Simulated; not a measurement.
Species: C2H2Cl (charge 0, doublet). SMILES: ClC=[CH]
Geometry from a B3LYP-D3(BJ)/def2-TZVP optimisation:
```xyz
5

C     -0.1833     0.8222    -0.0020
C      0.9594     1.4291    -0.0049
Cl    -0.3251    -0.9452     0.0029
H     -1.1502     1.3059    -0.0022
H      2.0196     1.2545    -0.0056
```
Charge 0, spin multiplicity 2.

Wanted: atomisation energy, in kcal/mol. Conventions: 6-31G* and kin with 6d, 5d where marked; no spin-orbit coupling; UHF or UKS for open shells; no dispersion term unless named; atomisation electronic, to ground-state atoms; non-relativistic. First-principles rows: single points at B3LYP-D3(BJ) geometries.

```tsv
species	coefficient	E at B3LYP/6-31G*, Eh	E at B3LYP/def2-TZVPD, Eh
[CH]=CCl	-1	-537.49804	-537.56443
C atom	+2	-37.84628	-37.85953
Cl atom	+1	-460.13624	-460.16775
H atom	+2	-0.50027	-0.50215
```

 1 Eh = 627.5095 kcal/mol.

Q: Work the quantity out at each level.

A: 
- B3LYP/6-31G*: the sum of coefficient times E is 0.66870 Eh, or 419.62 kcal/mol. Result: 419.6 kcal/mol.
- B3LYP/def2-TZVPD: the sum of coefficient times E is 0.67332 Eh, or 422.51 kcal/mol. Result: 422.5 kcal/mol.
